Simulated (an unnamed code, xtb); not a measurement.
**C4H7FS: which of two isomers lies lower**

Structure I is `F[C@@H]1CCSC1`, a singlet and structure II is `F[C@@H]1CCCS1`, a singlet. Both are isolated molecules in the gas phase, relaxed with B3LYP-D3(BJ)/def2-SVP; the shapes shown needn't be the lowest conformers.

I (Å):

```xyz
13

C     0.0155   -0.2410    0.2705
C    -0.8996    0.7733    0.9407
C    -0.7756    2.0579    0.1233
C     1.3596    0.4385    0.0244
F    -0.5447   -0.5999   -0.9515
S     1.0221    2.2346   -0.2556
H     0.1339   -1.1660    0.8607
H    -1.9352    0.4004    0.9785
H    -0.5520    0.9391    1.9735
H    -1.3428    1.9782   -0.8154
H    -1.1130    2.9484    0.6711
H     1.8479   -0.0060   -0.8541
H     2.0203    0.3203    0.8962
```

II (Å):

```xyz
13

C     1.5106    0.6020    2.0116
C     1.1928    1.8481    1.1970
C     0.2123    1.3985    0.1112
C     0.8254    0.1565   -0.5416
F     0.4647    0.3523    2.8874
S     1.7079   -0.7572    0.8065
H     2.4288    0.6817    2.6135
H     2.1229    2.2324    0.7468
H     0.7801    2.6280    1.8552
H     0.0178    2.1877   -0.6317
H    -0.7453    1.1342    0.5860
H     0.0714   -0.5030   -0.9933
H     1.5607    0.4264   -1.3154
```

Task: Estimate E(II) − E(I) at the level CCSD(T)/def2-SVP + ΔMP2/def2-TZVPP.

Result: Too close to call at this level: CCSD(T)/def2-SVP + ΔMP2/def2-TZVPP gives E(II) − E(I) = −0.67 kcal/mol.

How the difference moves with the method:

```json
{"level": "GFN2-xTB", "geometry": "GFN2-xTB", "E(II) − E(I) (kcal/mol)": "−0.60", "departure from the last row (kcal/mol)": "+0.07", "job, with rough time for the two": "optimisation"}
{"level": "HF/STO-3G", "geometry": "GFN2-xTB", "E(II) − E(I) (kcal/mol)": "−2.50", "departure from the last row (kcal/mol)": "−1.83", "job, with rough time for the two": "single point, 0.36 s"}
{"level": "r2SCAN-D4/def2-SVP", "geometry": "GFN2-xTB", "E(II) − E(I) (kcal/mol)": "−1.86", "departure from the last row (kcal/mol)": "−1.18", "job, with rough time for the two": "single point, 4.6 s"}
{"level": "B3LYP-D3(BJ)/def2-SVP", "geometry": "B3LYP-D3(BJ)/def2-SVP", "E(II) − E(I) (kcal/mol)": "−0.78", "departure from the last row (kcal/mol)": "−0.11", "job, with rough time for the two": "optimisation, 36 s"}
{"level": "HF/def2-SVP", "geometry": "B3LYP-D3(BJ)/def2-SVP", "E(II) − E(I) (kcal/mol)": "+0.72", "departure from the last row (kcal/mol)": "+1.40", "job, with rough time for the two": "part of the CCSD(T) run"}
{"level": "MP2/def2-SVP", "geometry": "B3LYP-D3(BJ)/def2-SVP", "E(II) − E(I) (kcal/mol)": "−0.83", "departure from the last row (kcal/mol)": "−0.15", "job, with rough time for the two": "part of the CCSD(T) run"}
{"level": "CCSD(T)/def2-SVP", "geometry": "B3LYP-D3(BJ)/def2-SVP", "E(II) − E(I) (kcal/mol)": "−0.58", "departure from the last row (kcal/mol)": "+0.10", "job, with rough time for the two": "single point"}
{"level": "CCSD(T)/def2-SVP + ΔMP2/def2-TZVPP", "geometry": "B3LYP-D3(BJ)/def2-SVP", "E(II) − E(I) (kcal/mol)": "−0.67", "departure from the last row (kcal/mol)": "", "job, with rough time for the two": "single point, 53 s"}
```

As drawn, both hold the same kinds of bond in the same numbers.

The largest departure from CCSD(T)/def2-SVP + ΔMP2/def2-TZVPP is that of HF/STO-3G, 1.83 kcal/mol. The last row adds to CCSD(T) the change of the MP2 difference between the two basis sets, here −0.10 kcal/mol.

With thermal terms from frequencies at re-optimised GFN2-xTB minima (ideal gas, soft modes damped towards free rotors, one conformer each, 298.15 K, 1 atm): the zero-point term adds +0.17 kcal/mol; ΔH is −0.54 and ΔG −0.35 kcal/mol.

The correlated steps freeze 10 core orbitals. Programs: unnamed code, xtb 6.7.1; the last row on 2 threads of Arm Neoverse V2 on a shared host.
